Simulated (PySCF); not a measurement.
Gas-phase reaction: 3 SiHCl + 3 ClF ⇌ SiHF + 2 SiCl3 + 2 HF

Computed with PySCF (xtb for GFN2) and rigid-rotor harmonic-oscillator thermochemistry at 1 bar. † marks an energy on the PBE0/def2-TZVP geometry and frequencies; other levels use their own. MP2 and CCSD(T) freeze the core. Open shells (unrestricted): SiCl3 (multiplicity 2); the rest are closed-shell singlets. GFN2 has no spin-polarisation term. B3LYP is the form with VWN-RPA correlation. SiHCl, SiHF: computed as isolated molecules; such fragments, hydroxides, amides, oligomers or adducts are transient or little studied in the gas. MP2 isn't extrapolated to the basis-set limit. CCSD(T) isn't extrapolated to the basis-set limit.

```tsv
level	ΔH°(298 K), kJ
B3LYP/def2-TZVP†	…
CCSD(T)/def2-SVP†	-1300
GFN2-xTB	-846
M06-2X/def2-TZVP†	…
MP2/def2-SVP†	-1402
MP2/def2-TZVPP†	-1444
PBE/def2-SVP	…
PBE/def2-TZVP†	-1277
PBE0/def2-SVP†	-1341
ωB97M-V/def2-TZVP†	-1302
ωB97X-V/def2-TZVP†	…
```

Complete the blanks.


- B3LYP/def2-TZVP†, ΔH°(298 K), kJ: -1275
- M06-2X/def2-TZVP†, ΔH°(298 K), kJ: -1347
- PBE/def2-SVP, ΔH°(298 K), kJ: -1260
- ωB97X-V/def2-TZVP†, ΔH°(298 K), kJ: -1324
